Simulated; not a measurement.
Program: an electronic-structure code.

Input file:

```yaml
crystal:
  periodic: [false, false, false]
  atoms:
    - { symbol: Si, position_ang: [-0.005479, 0.413188, 0.164858] }
    - { symbol: C, position_ang: [-0.230055, 0.389321, 2.030126] }
    - { symbol: H, position_ang: [-1.27068, 0.218535, 2.298322] }
    - { symbol: H, position_ang: [0.363272, -0.399834, 2.486368] }
    - { symbol: H, position_ang: [0.076166, 1.33383, 2.475234] }
    - { symbol: H, position_ang: [1.424869, 0.624543, -0.158902] }
    - { symbol: C, position_ang: [-1.035325, 1.762959, -0.64087] }
    - { symbol: H, position_ang: [-2.095322, 1.622205, -0.439468] }
    - { symbol: H, position_ang: [-0.754877, 2.745966, -0.267759] }
    - { symbol: H, position_ang: [-0.901244, 1.768081, -1.720192] }
    - { symbol: H, position_ang: [-0.392538, -0.903705, -0.394752] }
    - { symbol: H, position_ang: [1.096479, -3.100403, 0.957283] }
    - { symbol: H, position_ang: [1.549833, -3.430185, 1.434454] }
basis:
  gaussian: { orbitals: "6-31G*" }
hamiltonian:
  xc: { name: BHLYP }
neb:
  order_check: false
  images: 9
  f_tol: 0.05
  max_iterations: 6
  final_atoms:
    - { symbol: Si, position_ang: [0.26162523, -0.13348262, -1.17615598] }
    - { symbol: C, position_ang: [0.13421734, -0.14550369, 3.19634165] }
    - { symbol: H, position_ang: [-0.87711522, 0.22170344, 3.05221439] }
    - { symbol: H, position_ang: [0.33599367, -0.2389012, 4.2590092] }
    - { symbol: H, position_ang: [0.83991738, 0.55166557, 2.7563757] }
    - { symbol: H, position_ang: [1.6099417, 0.34688367, -0.80495016] }
    - { symbol: C, position_ang: [-1.04327503, 1.14471967, -0.73974391] }
    - { symbol: H, position_ang: [-2.03595527, 0.80006413, -1.01931972] }
    - { symbol: H, position_ang: [-1.04792138, 1.3468471, 0.32884335] }
    - { symbol: H, position_ang: [-0.85803923, 2.08327, -1.25709663] }
    - { symbol: H, position_ang: [0.25576745, -0.41244059, -2.62888199] }
    - { symbol: H, position_ang: [0.01118208, -1.40436438, -0.46231857] }
    - { symbol: H, position_ang: [0.23876028, -1.1159601, 2.72038467] }
  initial_path: idpp
  relax_end_points: true
```

Launched with:

```bash
$ dft run input.yaml --threads 1 --pin off --max-ram 2048MiB --backend cpu --events-out ev --progress --plain --runs-dir out
```

Problem. Does this input run?

Solution. The program refused the input.

```
Error: invalid value for `basis.gaussian`: such a run doesn't read neb.relax_end_points; remove what it names
```

Timing: the BHLYP/6-31G* path search behind this (13 atoms in its input) lasted 0.03 s of wall time on one thread of Intel Xeon Platinum 8259CL (Skylake/Cascade Lake). The host was shared, and the program was a development build.
